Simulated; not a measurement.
# AlFH4Si: rigid scan of one bond length from a Python script

How does the energy of AlFH4Si change as one bond is stretched? Aim: a rigid scan of one bond length, for AlFH4Si, run from a script. SMILES: [F][AlH][SiH3].

Computed with an electronic-structure code through its Python package. Level of theory: r2SCAN/def2-SVP.

**1. The system**

Bond lengths: F1–Al2 1.786 Å, Al2–Si3 2.367 Å, Al2–H4 1.641 Å, Si3–H5 1.449 Å, Si3–H6 1.487 Å, Si3–H7 1.518 Å. Angles: F1–Al2–Si3 120.9°, F1–Al2–H4 120.2°, Si3–Al2–H4 118.9°, Al2–Si3–H5 110.4°, Al2–Si3–H6 109.5°, Al2–Si3–H7 108.2°, H5–Si3–H6 111.3°, H5–Si3–H7 110.0°, H6–Si3–H7 107.4°.

No structure file is read: the coordinates are typed or built in the script.

**2. The code**

Contents of alfh4si_scan.py:

```python
'''Potential curve of AlFH4Si along one bond.'''

import dft as az
from ase import Atoms
import matplotlib.pyplot as plt
import numpy as np


def main() -> None:
    atoms = Atoms(['F', 'Al', 'Si', 'H', 'H', 'H', 'H'], positions=[
        (-1.4528, -2.2799, 0.2659),
        (-0.1682, -1.1143, 0.6931),
        (0.1194, 0.8831, -0.5445),
        (0.881, -1.4519, 1.9084),
        (-0.8614, 0.9636, -1.6079),
        (0.0235, 2.0518, 0.3699),
        (1.5197, 0.8795, -1.1306),
    ])
    system = az.Crystal.molecule_from_ase(atoms)

    symbols = [site.symbol for site in system.cartesian_sites]
    start = np.array([site.position_ang for site in system.cartesian_sites])
    axis = (start[3] - start[1]) / np.linalg.norm(start[3] - start[1])
    moving = [3]
    lengths, energies = [1.444, 1.509, 1.575, 1.641, 1.706, 1.772, 1.838, 1.936], []
    for length in lengths:
        xyz = start.copy()
        xyz[moving] += (length - np.linalg.norm(start[3] - start[1])) * axis
        point = az.Crystal.molecule()
        for symbol, place in zip(symbols, xyz):
            point = point.atom(symbol, place.tolist())
        calculation = (
            point.calculation()
            .basis(gaussian='def2-SVP')
            .functional('r2scan')
        )
        r = calculation.run().report
        energies.append(r['free_energy_ev'])
        print(f'r = {length:6.3f} A  E = {energies[-1]:.5f} eV  <S^2> = {abs(r["mean_field"]["state"]["spin_squared"]):.3f}')

    # quartic fit about the minimum
    fit = np.polynomial.Polynomial.fit(lengths, np.array(energies) - min(energies), 4).convert()
    roots = [r.real for r in fit.deriv().roots() if abs(r.imag) < 1e-9 and fit.deriv(2)(r.real) > 0]
    r_e = min(roots, key=lambda r: abs(r - lengths[int(np.argmin(energies))]))
    print(f'minimum of the fit at {r_e:.4f} A, force constant {fit.deriv(2)(r_e):.2f} eV/A^2')
    plt.figure(figsize=(4.5, 3))
    plt.plot(lengths, np.array(energies) - min(energies), 'o-')
    plt.xlabel('bond length (A)')
    plt.ylabel('E - E(min) (eV)')
    plt.tight_layout()
    plt.savefig('scan.png', dpi=100)


if __name__ == '__main__':
    main()
```

**3. Launch**

The run is started by

```bash
$ python alfh4si_scan.py
```

The log of the run:

```text
r =  1.444 A  E = -17248.18294 eV  <S^2> = 0.000
r =  1.509 A  E = -17248.30390 eV  <S^2> = 0.000
r =  1.575 A  E = -17248.34755 eV  <S^2> = 0.000
r =  1.641 A  E = -17248.32952 eV  <S^2> = 0.000
r =  1.706 A  E = -17248.26563 eV  <S^2> = 0.000
r =  1.772 A  E = -17248.16531 eV  <S^2> = 0.000
r =  1.838 A  E = -17248.03836 eV  <S^2> = 0.000
r =  1.936 A  E = -17247.81565 eV  <S^2> = 0.000
minimum of the fit at 1.5863 A, force constant 13.57 eV/A^2
```

Wall time 25 s (1 thread of Arm Neoverse V1, shared host); peak memory 0.22 GiB.

**4. The runs side by side**

The 8 runs, in the order started:

```csv
run,distance (Å),energy from run 3 (eV),SCF cycles,CPU time (s)
1,1.44,0.1646,16,2.9
2,1.51,0.0436,16,2.9
3,1.57,0.0000,16,3
4,1.64,0.0180,16,2.9
5,1.71,0.0819,16,2.9
6,1.77,0.1822,16,2.9
7,1.84,0.3092,16,2.9
8,1.94,0.5319,16,3
```

**5. Outcome**

| quantity | value |
| --- | --- |
| bond length at the fit's minimum | 1.5863 Å |
| runs compared | 8 |
| range of energy | 0.532 eV |
| lowest point, distance (Å) | 1.57 |

In words: The lowest point, at 1.57, lies inside the range. The ends stand 0.165 and 0.532 eV above it. The distance scanned is the script's pair 1, 3. What to keep in mind:
- The rest of the molecule is held rigid at a force-field or estimated start geometry, and the basis set is modest; single-reference methods fail as a bond breaks.
- The orbitals are restricted, so S² is zero by construction.
